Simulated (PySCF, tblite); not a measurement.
# CH3NO: Lewis adducts, NMR shifts, part 3 of 3

tblite 0.8.0 and PySCF 2.14.0. Atoms count from 0. Earlier steps stand in the parts before.

## 20. Single point (CH₄NO₂−): wB97X-D3(BJ)/ma-def2-TZVP

Geometry: PBE0-D3(BJ)/ma-def2-SVP.

What the job is given:

```
{"job": {"kind": "sp", "xc": "wB97X", "basis": "ma-def2-TZVP", "d3": "d3bj", "grid": 2}, "charge": -1, "multiplicity": 1}
N     -0.980600    -0.259396     0.366691
C      0.435556    -0.007448     0.006582
O      1.111195    -1.077342    -0.242007
H     -0.958956    -1.126882     0.906863
H     -1.292656     0.478086     0.999471
H      0.402126     0.773708    -0.810127
O      1.040940     0.770097     1.144409
H      1.748473     0.155567     1.377618
```

Standard output:

```text
coarse grid: 6800 points
cycle   1  E = -245.6576033125  dE =  4.429e-01  |g| = 1.105e+00  |ddm| = 1.927e+00
cycle   2  E = -245.5506147748  dE =  1.070e-01  |g| = 1.408e+00  |ddm| = 5.239e+00
cycle   3  E = -245.8945068229  dE = -3.439e-01  |g| = 1.458e-01  |ddm| = 4.282e+00
cycle   4  E = -245.8977403046  dE = -3.233e-03  |g| = 6.476e-02  |ddm| = 1.381e-01
cycle   5  E = -245.8985212906  dE = -7.810e-04  |g| = 1.362e-02  |ddm| = 1.362e-01
cycle   6  E = -245.8985651033  dE = -4.381e-05  |g| = 5.986e-03  |ddm| = 4.388e-02
cycle   7  E = -245.8985745641  dE = -9.461e-06  |g| = 1.323e-03  |ddm| = 1.940e-02
final grid: 66104 points
cycle   8  E = -245.8963208079  dE = -3.757e-05  |g| = 6.033e-03  |ddm| = 2.609e-02
cycle   9  E = -245.8963197978  dE =  1.010e-06  |g| = 6.595e-03  |ddm| = 6.827e-03
cycle  10  E = -245.8963267858  dE = -6.988e-06  |g| = 4.039e-04  |ddm| = 4.105e-03
cycle  11  E = -245.8963268389  dE = -5.315e-08  |g| = 2.213e-04  |ddm| = 8.108e-04
cycle  12  E = -245.8963268512  dE = -1.232e-08  |g| = 8.563e-05  |ddm| = 4.433e-04
cycle  13  E = -245.8963268540  dE = -2.729e-09  |g| = 2.899e-05  |ddm| = 1.991e-04
converged SCF energy = -245.8963268540
```

Wall time 3.9 s (1 thread of Intel Xeon 6975P-C, shared host); peak memory 0.68 GiB.

## 21. Single point (HO−): wB97X-D3(BJ)/ma-def2-TZVP

Geometry: PBE0-D3(BJ)/ma-def2-SVP.

What the job is given:

```
{"job": {"kind": "sp", "xc": "wB97X", "basis": "ma-def2-TZVP", "d3": "d3bj", "grid": 2}, "charge": -1, "multiplicity": 1}
O     -0.080164    -0.301277     0.352455
H      0.085667     0.303806    -0.380751
```

Standard output:

```text
coarse grid: 1712 points
cycle   1  E = -75.6275550908  dE = -7.854e-02  |g| = 9.834e-01  |ddm| = 7.717e-01
cycle   2  E = -75.1844082400  dE =  4.431e-01  |g| = 1.777e+00  |ddm| = 1.654e+00
cycle   3  E = -75.8388171296  dE = -6.544e-01  |g| = 5.755e-02  |ddm| = 1.102e+00
cycle   4  E = -75.8397654251  dE = -9.483e-04  |g| = 1.972e-02  |ddm| = 5.879e-02
cycle   5  E = -75.8398143543  dE = -4.893e-05  |g| = 6.937e-03  |ddm| = 1.164e-02
cycle   6  E = -75.8398221855  dE = -7.831e-06  |g| = 9.823e-04  |ddm| = 4.858e-03
final grid: 16584 points
cycle   7  E = -75.8421013142  dE = -6.279e-06  |g| = 4.607e-03  |ddm| = 5.796e-03
cycle   8  E = -75.8420977811  dE =  3.533e-06  |g| = 6.445e-03  |ddm| = 5.022e-03
cycle   9  E = -75.8421047482  dE = -6.967e-06  |g| = 1.192e-04  |ddm| = 2.889e-03
cycle  10  E = -75.8421047527  dE = -4.551e-09  |g| = 2.337e-05  |ddm| = 1.356e-04
converged SCF energy = -75.8421047527
```

Wall time 0.15 s (1 thread of Intel Xeon 6975P-C, shared host).

## 22. Lewis adducts: wB97X-D3(BJ)/ma-def2-TZVP

This step combines the energies above: geometries from PBE0-D3(BJ)/ma-def2-SVP, zero-point and thermal terms from PBE0-D3(BJ)/ma-def2-SVP.

What the job is given:

```
{"job": {"kind": "la", "atoms": [1], "partners": ["H-", "OH-"], "geom": {"xc": "PBE0", "basis": "ma-def2-SVP", "d3": "d3bj", "grid": 1}, "hess": 1, "level": {"xc": "wB97X", "basis": "ma-def2-TZVP", "d3": "d3bj"}}, "charge": 0, "multiplicity": 1}
N     -0.690351    -0.055053    -0.006266
C      0.660787     0.046113    -0.007393
O      1.427522    -0.886838    -0.060650
H     -1.122560    -0.970352    -0.053447
H     -1.279007     0.764663     0.039555
H      1.009174     1.105371     0.047233
```

Output (the driver's rows laid out field by field):

```text
Lewis adducts, wB97X-D3(BJ)/ma-def2-TZVP // PBE0-D3(BJ)/ma-def2-SVP

row 1
  formula                 CH4NO
  charge                  -1
  multiplicity            1
  smiles                  NC[O-]
  kept                    yes
  pieces                  1
  point_group             Cs
  partner                 H-
  start_atom              1
  bound_to                1 C 1.139
  nearest                 1 C 1.139
  parent_bonds_kept       yes
  electronic              117.9
  enthalpy                99.94
  free_energy             68.55
  partner_charge          0.007

row 2
  formula                 CH4NO2
  charge                  -1
  multiplicity            1
  smiles                  N[C@H]([O-])O
  kept                    yes
  pieces                  1
  point_group             C1
  partner                 OH-
  start_atom              1
  bound_to                1 C 1.505
  nearest                 1 C 1.505
  parent_bonds_kept       yes
  electronic              107.12
  enthalpy                99.04
  free_energy             57.06
  partner_charge          -0.398
```

Run time: 2.4 min. Hardware: 1 thread of Intel Xeon 6975P-C, shared host.

Some single points behind these values are not shown above.

Energy given off on binding (kJ/mol, gas phase, 298 K for the thermal columns):

```tsv
partner	nearest atom	electronic	enthalpy	free energy
H-	C1, 1.14 Å	117.9	99.9	68.5
OH-	C1, 1.50 Å	107.1	99.0	57.1
```

## 23. NMR shifts: GIAO PBE0/pcSseg-1

What the job is given:

```
{"job": {"kind": "nmr", "xc": "PBE0", "basis": "pcSseg-1", "pop": false}, "charge": 0, "multiplicity": 1}
N     -0.690351    -0.055053    -0.006266
C      0.660787     0.046113    -0.007393
O      1.427522    -0.886838    -0.060650
H     -1.122560    -0.970352    -0.053447
H     -1.279007     0.764663     0.039555
H      1.009174     1.105371     0.047233
```

Method: GIAO PBE0/pcSseg-1 NMR shielding, non-relativistic, gas phase.

Standard output:

```text
coarse grid: 5096 points
cycle   1  E = -169.5377088901  dE =  4.654e-01  |g| = 7.969e-01  |ddm| = 2.044e+00
cycle   2  E = -168.9989823139  dE =  5.387e-01  |g| = 1.802e+00  |ddm| = 2.208e+00
cycle   3  E = -169.6607066266  dE = -6.617e-01  |g| = 1.558e-01  |ddm| = 1.751e+00
cycle   4  E = -169.6641883241  dE = -3.482e-03  |g| = 9.284e-02  |ddm| = 1.423e-01
cycle   5  E = -169.6658470743  dE = -1.659e-03  |g| = 1.234e-02  |ddm| = 5.130e-02
cycle   6  E = -169.6658782204  dE = -3.115e-05  |g| = 4.391e-03  |ddm| = 9.757e-03
cycle   7  E = -169.6658824825  dE = -4.262e-06  |g| = 8.830e-04  |ddm| = 4.026e-03
final grid: 49528 points
cycle   8  E = -169.6903969455  dE =  4.094e-06  |g| = 1.181e-02  |ddm| = 1.260e-02
cycle   9  E = -169.6903146347  dE =  8.231e-05  |g| = 2.401e-02  |ddm| = 2.065e-02
cycle  10  E = -169.6904225869  dE = -1.080e-04  |g| = 1.112e-03  |ddm| = 1.502e-02
cycle  11  E = -169.6904228313  dE = -2.444e-07  |g| = 1.482e-04  |ddm| = 8.410e-04
cycle  12  E = -169.6904228353  dE = -4.026e-09  |g| = 8.435e-05  |ddm| = 1.464e-04
cycle  13  E = -169.6904228368  dE = -1.436e-09  |g| = 1.538e-05  |ddm| = 4.911e-05
cycle  14  E = -169.6904228368  dE = -5.321e-11  |g| = 2.029e-06  |ddm| = 1.517e-05
converged SCF energy = -169.6904228368

GIAO shielding tensors (ppm)
atom      isotropic    diamagn.    paramagn.     s11        s22        s33       span
  0 N      147.677     323.163    -175.486     46.279    156.100    240.651    194.372
  1 C       24.864     245.548    -220.684    -76.961     55.031     96.522    173.483
  2 O     -105.728     398.309    -504.037   -406.496   -223.616    312.927    719.423
  3 H       26.863      31.314      -4.451     22.905     23.619     34.065     11.161
  4 H       26.893      31.471      -4.578     23.698     24.543     32.439      8.741
  5 H       23.360      27.563      -4.202     20.176     23.367     26.537      6.361
```

It took 1.4 s on 1 thread of Intel Xeon 6975P-C, shared host.

No reference compound was run at this level, so shieldings alone are listed.

```tsv
atoms	environment	σ (ppm)
C1	amide carbonyl carbon	24.9
H5	hydrogen on an amide carbonyl carbon	23.36
H3	hydrogen on an amide-type nitrogen	26.86
H4	hydrogen on an amide-type nitrogen	26.89
N0	amide-type nitrogen	147.7
O2	amide-type carbonyl oxygen	-105.7
```

## 24. NMR shifts (CH₄NO−): GIAO PBE0/pcSseg-1

What the job is given:

```
{"job": {"kind": "nmr", "xc": "PBE0", "basis": "pcSseg-1", "pop": false}, "charge": -1, "multiplicity": 1}
N     -0.131778     0.257026     0.717934
C      0.220134     0.100431    -0.743745
O      0.554556    -1.109639    -1.127119
H      0.673016    -0.130946     1.217484
H     -0.859749    -0.443605     0.882180
H      1.023506     0.895762    -0.886178
H     -0.694490     0.540223    -1.261758
```

Method: GIAO PBE0/pcSseg-1 NMR shielding, non-relativistic, gas phase.

Standard output:

```text
coarse grid: 5720 points
cycle   1  E = -170.0323150406  dE =  2.657e-01  |g| = 9.623e-01  |ddm| = 2.133e+00
cycle   2  E = -168.8040525319  dE =  1.228e+00  |g| = 2.373e+00  |ddm| = 7.497e+00
cycle   3  E = -170.2044960893  dE = -1.400e+00  |g| = 2.946e-01  |ddm| = 6.933e+00
cycle   4  E = -170.2165161616  dE = -1.202e-02  |g| = 2.012e-01  |ddm| = 4.211e-01
cycle   5  E = -170.2245185962  dE = -8.002e-03  |g| = 1.081e-02  |ddm| = 1.316e-01
cycle   6  E = -170.2245459094  dE = -2.731e-05  |g| = 2.244e-03  |ddm| = 1.570e-02
cycle   7  E = -170.2245471757  dE = -1.266e-06  |g| = 7.863e-04  |ddm| = 4.043e-03
final grid: 54896 points
cycle   8  E = -170.2499498149  dE = -8.098e-06  |g| = 9.428e-03  |ddm| = 1.337e-02
cycle   9  E = -170.2499195077  dE =  3.031e-05  |g| = 1.587e-02  |ddm| = 1.911e-02
cycle  10  E = -170.2499658475  dE = -4.634e-05  |g| = 1.242e-03  |ddm| = 1.450e-02
cycle  11  E = -170.2499661862  dE = -3.387e-07  |g| = 1.497e-04  |ddm| = 1.571e-03
cycle  12  E = -170.2499661911  dE = -4.956e-09  |g| = 2.501e-05  |ddm| = 1.512e-04
cycle  13  E = -170.2499661912  dE = -1.049e-10  |g| = 1.633e-05  |ddm| = 3.677e-05
converged SCF energy = -170.2499661912

GIAO shielding tensors (ppm)
atom      isotropic    diamagn.    paramagn.     s11        s22        s33       span
  0 N      161.885     317.895    -156.010     95.791    146.577    243.287    147.496
  1 C       94.894     234.129    -139.235     60.576     74.640    149.466     88.890
  2 O      137.366     402.288    -264.921     14.995    135.400    261.705    246.710
  3 H       31.714      32.981      -1.267     27.335     31.198     36.609      9.273
  4 H       31.698      33.039      -1.341     27.305     31.187     36.602      9.298
  5 H       25.454      27.826      -2.372     19.886     24.730     31.745     11.859
  6 H       25.456      27.941      -2.485     19.902     24.725     31.740     11.838
```

Wall time 1.7 s (1 thread of Intel Xeon 6975P-C, shared host).

No reference compound was run at this level, so shieldings alone are listed. Atoms listed in one row are averaged.

```tsv
atoms	environment	σ (ppm)
C1	sp3 CH2 bonded to N and O	94.9
H5, H6	hydrogen on an sp3 CH2 bonded to N and O	25.45
H3, H4	hydrogen on an amine nitrogen	31.71
N0	amine nitrogen	161.9
O2	oxygen bonded to C	137.4
```

## 25. NMR shifts (CH₄NO₂−): GIAO PBE0/pcSseg-1

What the job is given:

```
{"job": {"kind": "nmr", "xc": "PBE0", "basis": "pcSseg-1", "pop": false}, "charge": -1, "multiplicity": 1}
N     -0.980600    -0.259396     0.366691
C      0.435556    -0.007448     0.006582
O      1.111195    -1.077342    -0.242007
H     -0.958956    -1.126882     0.906863
H     -1.292656     0.478086     0.999471
H      0.402126     0.773708    -0.810127
O      1.040940     0.770097     1.144409
H      1.748473     0.155567     1.377618
```

Level: GIAO PBE0/pcSseg-1 NMR shielding, non-relativistic, gas phase.

Standard output:

```text
coarse grid: 6800 points
cycle   1  E = -245.1553534187  dE =  4.697e-01  |g| = 1.095e+00  |ddm| = 2.346e+00
cycle   2  E = -244.6833417214  dE =  4.720e-01  |g| = 1.861e+00  |ddm| = 3.414e+00
cycle   3  E = -245.3621646674  dE = -6.788e-01  |g| = 3.335e-01  |ddm| = 2.777e+00
cycle   4  E = -245.3819718424  dE = -1.981e-02  |g| = 9.287e-02  |ddm| = 3.075e-01
cycle   5  E = -245.3833305387  dE = -1.359e-03  |g| = 2.036e-02  |ddm| = 6.161e-02
cycle   6  E = -245.3833962912  dE = -6.575e-05  |g| = 9.310e-03  |ddm| = 1.928e-02
cycle   7  E = -245.3834132725  dE = -1.698e-05  |g| = 9.571e-04  |ddm| = 7.453e-03
cycle   8  E = -245.3834134841  dE = -2.116e-07  |g| = 2.084e-04  |ddm| = 1.314e-03
final grid: 66104 points
cycle   9  E = -245.4243570071  dE = -1.469e-05  |g| = 1.043e-02  |ddm| = 1.517e-02
cycle  10  E = -245.4243305590  dE =  2.645e-05  |g| = 1.599e-02  |ddm| = 1.675e-02
cycle  11  E = -245.4243759176  dE = -4.536e-05  |g| = 8.222e-04  |ddm| = 1.101e-02
cycle  12  E = -245.4243760340  dE = -1.163e-07  |g| = 3.125e-04  |ddm| = 9.167e-04
cycle  13  E = -245.4243760499  dE = -1.592e-08  |g| = 9.186e-05  |ddm| = 2.497e-04
cycle  14  E = -245.4243760515  dE = -1.623e-09  |g| = 1.887e-05  |ddm| = 8.280e-05
cycle  15  E = -245.4243760516  dE = -7.543e-11  |g| = 3.698e-06  |ddm| = 1.822e-05
converged SCF energy = -245.4243760516

GIAO shielding tensors (ppm)
atom      isotropic    diamagn.    paramagn.     s11        s22        s33       span
  0 N      167.042     318.437    -151.395    112.297    135.717    253.113    140.816
  1 C       78.194     235.198    -157.003     45.813     74.173    114.596     68.783
  2 O      159.584     400.886    -241.303     90.642    157.890    230.219    139.576
  3 H       31.422      32.996      -1.574     28.828     30.701     34.736      5.909
  4 H       30.770      32.928      -2.158     25.946     28.794     37.571     11.625
  5 H       24.478      28.348      -3.870     20.537     23.111     29.787      9.250
  6 O      138.879     394.966    -256.087    -31.609    136.084    312.162    343.772
  7 H       32.076      33.917      -1.841     28.501     30.548     37.177      8.676
```

It took 2.8 s on 1 thread of Intel Xeon 6975P-C, shared host.

No reference compound was run at this level, so shieldings alone are listed. Atoms listed in one row are averaged.

```tsv
atoms	environment	σ (ppm)
C1	carbon bonded to N, 2 O, H	78.2
H5	hydrogen on a carbon bonded to N, 2 O	24.48
H3, H4	hydrogen on a nitrogen bonded to C	31.10
H7	hydrogen on an oxygen bonded to C	32.08
N0	nitrogen bonded to C, 2 H	167.0
O6	oxygen bonded to C, H	138.9
O2	oxygen bonded to C	159.6
```

## 26. Spectra of the species

What the job is given:

```
{"job": {"kind": "la", "atoms": [1], "partners": ["H-", "OH-"], "geom": {"xc": "PBE0", "basis": "ma-def2-SVP", "d3": "d3bj", "grid": 1}, "hess": 1, "level": {"xc": "wB97X", "basis": "ma-def2-TZVP", "d3": "d3bj"}, "spectra": true}, "charge": 0, "multiplicity": 1}
N     -0.690351    -0.055053    -0.006266
C      0.660787     0.046113    -0.007393
O      1.427522    -0.886838    -0.060650
H     -1.122560    -0.970352    -0.053447
H     -1.279007     0.764663     0.039555
H      1.009174     1.105371     0.047233
```

Standard output:

```text
nmr NC=O +0: GIAO PBE0/pcSseg-1 NMR shielding, non-relativistic, gas phase
nmr NC[O-] -1: GIAO PBE0/pcSseg-1 NMR shielding, non-relativistic, gas phase
nmr N[C@H]([O-])O -1: GIAO PBE0/pcSseg-1 NMR shielding, non-relativistic, gas phase
```

Wall time 6.1 s (1 thread of Intel Xeon 6975P-C, shared host).

This step only lists the spectra that were run on the species above.

## 27. What came out

The summary covers parts 1 to 3.

| quantity | value |
| --- | --- |
| strongest single infrared mode (GFN2-xTB) | 1795 cm⁻¹, 577 km/mol |
| zero-point energy (GFN2-xTB) | 27.3 kcal/mol |
| point group | Cs |
| rotational constants (main isotopes) | 73.60, 11.39, 9.86 GHz |
| binding enthalpy (−ΔH), H- (wB97X-D3(BJ)/ma-def2-TZVP) | 99.9 kJ/mol |
| binding enthalpy (−ΔH), OH- (wB97X-D3(BJ)/ma-def2-TZVP) | 99.0 kJ/mol |
| shieldings of C, H, N, O (PBE0/pcSseg-1) | C1 24.9, H5 23.4, H3 26.9, H4 26.9, N0 147.7, O2 -105.7 ppm |

**Reading.** No mode is imaginary among the 12: a minimum at this level. The strongest single mode, at 1795 cm⁻¹, moves mainly C1 and O2. Unscaled tight-binding wavenumbers are off by several per cent, some by more. Its intensities can rank the bands wrongly. The optimisation took 2 steps and gained 0.010 eV; among the close pairs (by a distance rule), C1–H5 changed most, from 1.106 to 1.116 Å (PBE0/ma-def2-SVP). At wB97X-D3(BJ)/ma-def2-TZVP the binding enthalpy (−ΔH) runs from 99.0 kJ/mol (OH-) to 99.9 kJ/mol (H-). At PBE0/pcSseg-1: The widest tensor belongs to O2: span 719 ppm, with a paramagnetic part of -504 ppm.
